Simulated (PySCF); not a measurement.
**SMILES Cc1ccco1, C$_{5}$H$_{6}$O**

Molfile (atoms numbered from 1):
```
C5H6O
     RDKit          3D

 12 12  0  0  0  0  0  0  0  0999 V2000
    1.8996    0.1463    0.1566 C   0  0  0  0  0  0  0  0  0  0  0  0
    0.4202    0.0646    0.0265 C   0  0  0  0  0  0  0  0  0  0  0  0
   -0.4450   -0.9808    0.1538 C   0  0  0  0  0  0  0  0  0  0  0  0
   -1.7419   -0.4574   -0.0812 C   0  0  0  0  0  0  0  0  0  0  0  0
   -1.5672    0.8651   -0.3343 C   0  0  0  0  0  0  0  0  0  0  0  0
   -0.2632    1.1914   -0.2715 O   0  0  0  0  0  0  0  0  0  0  0  0
    2.1751    0.8471    0.9439 H   0  0  0  0  0  0  0  0  0  0  0  0
    2.3440    0.4967   -0.7743 H   0  0  0  0  0  0  0  0  0  0  0  0
    2.3006   -0.8336    0.3963 H   0  0  0  0  0  0  0  0  0  0  0  0
   -0.1951   -1.9964    0.3846 H   0  0  0  0  0  0  0  0  0  0  0  0
   -2.6678   -0.9950   -0.0618 H   0  0  0  0  0  0  0  0  0  0  0  0
   -2.2581    1.6512   -0.5644 H   0  0  0  0  0  0  0  0  0  0  0  0
  1  2  1  0
  2  3  2  0
  3  4  1  0
  4  5  2  0
  5  6  1  0
  6  2  1  0
  1  7  1  0
  1  8  1  0
  1  9  1  0
  3 10  1  0
  4 11  1  0
  5 12  1  0
M  END
```

The calculation used quadratic response wB97X-D/aug-cc-pVDZ first hyperpolarisability, Taylor convention, gas phase in PySCF. Geometry: GFN2-xTB.

Task: Give the tensor of the second harmonic β(−2ω;ω,ω) at 1064 nm in the axes of these coordinates.

Result: In au, Taylor convention; rows are the first index (the induced dipole):
```tsv
	xx	yy	zz	xy	xz	yz
x	+4.6	+48.6	+61.2	-47.3	-1.9	-3.0
y	-44.4	+30.1	+10.7	+46.2	-2.6	+2.5
z	-2.4	+2.7	+11.5	-2.8	+59.7	+10.1
```
Norm of βᵢ = ⅓ Σⱼ (βᵢⱼⱼ + βⱼᵢⱼ + βⱼⱼᵢ): 112.6 au, hyper-Rayleigh value 58.3 au.

Timing: the PySCF run behind this (12 atoms in its input) took 25 s of wall time on one thread of Arm Neoverse V2, with a peak memory of 0.63 GiB. The host was shared with other jobs, which can slow a run.
